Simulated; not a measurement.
A set of related cells and their volume per atom.

Cell A: Nb2O5 (C2/m), 7 atoms in the cell; this is a cell whose start was taken from, or built on, an entry of a structure database, and that this text hasn't matched to a measured one; spin state with PBE: run without spin, k-point mesh 10×8×10 on the run's own vectors.
```yaml
crystal:
  lattice:
    - [0.00000, 3.84499, 0.00000]
    - [-0.05253, 0.00000, 4.02592]
    - [6.48833, -1.92249, 0.01000]
  atoms:
    - { symbol: Nb, position: [0.85386, 0.93279, 0.70771] }
    - { symbol: Nb, position: [0.14614, 0.06721, 0.29229] }
    - { symbol: O, position: [0.85232, 0.49100, 0.70464] }
    - { symbol: O, position: [0.14768, 0.50900, 0.29536] }
    - { symbol: O, position: [0.00000, 0.00000, 0.00000] }
    - { symbol: O, position: [0.68465, 0.00385, 0.36930] }
    - { symbol: O, position: [0.31535, 0.99615, 0.63070] }
```

Cell B: Nb2O5 (C2/c), 14 atoms in the cell; this is a cell whose start was taken from, or built on, an entry of a structure database, and that this text hasn't matched to a measured one; spin state with PBE: run without spin, k-point mesh 8×6×8 on the run's own vectors.
```xyz
14
Lattice="0.0000 4.9455 0.0000 -1.3714 0.0000 5.4747 6.4386 -2.4728 0.0389" Properties=species:S:1:pos:R:3 pbc="T T T"
Nb     3.5968    -1.2703     4.1109
Nb     1.4704     3.7430     1.4027
Nb     0.7847     1.2025     4.1400
Nb     4.2825     1.2703     1.3735
O      1.7780    -0.3324     3.4583
O      3.2892     2.8052     2.0552
O      2.6035     2.1403     4.7926
O      2.4637     0.3324     0.7209
O     -0.3429     4.3841     1.3687
O     -1.0286     0.5614     4.1060
O      0.7788     2.2212     2.6513
O      4.2884     0.2516     2.8623
O      4.9741    -0.2516     0.1249
O      0.0930     2.7243     5.3886
```

Computed with an electronic-structure code (plane waves, PAW), the program's default PAW set. Each column's cells are at rest at that level. The structures are the rest points that the relaxations reached, not proven lowest. The d electrons get no Hubbard U. The meshes named are those of the closing points.

Values (Å³):

| cell | PBE |
|---|---|
| A | 14.35 |
| B | 12.47 |

With PBE the value of A exceeds that of B by 1.88 Å³.

The program is an electronic-structure code.
